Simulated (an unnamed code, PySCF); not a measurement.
System: C2HClF2, net charge 0, singlet state. SMILES: C(=C(F)F)Cl
Geometry from a B3LYP-D3(BJ)/def2-TZVP (unnamed code) optimisation:
```xyz
6

C      0.4934    -0.5969     0.0116
C     -0.7993    -0.3316     0.0744
F     -1.7238    -1.2674     0.2000
F     -1.3440     0.8633     0.0232
Cl     1.6824     0.6366    -0.1521
H      0.8441    -1.6141     0.0623
```
Charge 0, spin multiplicity 1.


Quantity: enthalpy of formation at 298 K (from the atomisation energy, B3LYP-D3(BJ)/def2-TZVP harmonic zero-point and thermal terms from PySCF, and the atoms' enthalpies of formation in the G2/97 table; no spin-orbit terms, and no core term in the frozen-core levels), in kcal/mol. Cores are frozen in the correlated levels unless marked. UHF or UKS for open shells. Spin-orbit coupling is left out. No relativistic terms. The coupled-cluster limit lacks core correlation, which all-electron functionals hold. CBS marks a two-point X^-3 extrapolation of the correlation energy; Hartree-Fock from the larger set. The bracket is a focal-point correction in the basis named.

Measured: -75.4 kcal/mol (CRC Handbook, as tabulated in the package chemicals); it holds spin-orbit and relativistic effects, which these rows lack, and core correlation, which the frozen-core levels lack. This is an older compilation, not checked against later work.

```csv
level,program,enthalpy of formation at 298 K (kcal/mol),error against measurement
HF/cc-pV(T+d)Z,unnamed code,98.8,174.2
HF-D4/def2-TZVPD,PySCF + dftd4,89.0,164.4
SVWN5/def2-TZVPD,unnamed code,-209.8,-134.4
revPBE/def2-TZVPD,unnamed code,-86.2,-10.8
r2SCAN/def2-TZVPD,unnamed code,-91.4,-16.0
PBE0/STO-3G,unnamed code,-130.5,-55.1
PBE0/def2-TZVPD,unnamed code,-92.0,-16.6
r2SCANh-D4/def2-TZVPD,unnamed code + dftd4,-84.1,-8.7
r2SCAN0-D4/def2-TZVPD,unnamed code + dftd4,-72.8,2.6
M06-2X/def2-TZVPD,PySCF,-89.0,-13.6
B2PLYP-D3(BJ)/def2-TZVPD,unnamed code + dftd3,-80.4,-5.0
MP2/6-31G*,unnamed code,-65.4,10.0
MP2/cc-pV(D+d)Z,unnamed code,-56.4,19.0
MP2/aug-cc-pV(T+d)Z,unnamed code,-96.7,-21.3
CCSD/STO-3G,unnamed code,-7.4,68.0
CCSD/aug-cc-pV(D+d)Z,unnamed code,-28.0,47.4
CCSD/aug-cc-pV(T+d)Z,unnamed code,-55.4,20.0
CCSD(T)/cc-pV(D+d)Z,unnamed code,-32.7,42.7
CCSD(T)/aug-cc-pV(T+d)Z,unnamed code,-70.4,5.0
"RI-MP2/CBS(aug-cc-pV(T+d)Z,aug-cc-pV(Q+d)Z)+[CCSD(T)-MP2]/aug-cc-pV(T+d)Z",unnamed code,-85.1,-9.7
"CCSD(T)/CBS(cc-pV(T+d)Z,cc-pV(Q+d)Z)",unnamed code,-84.0,-8.6
```
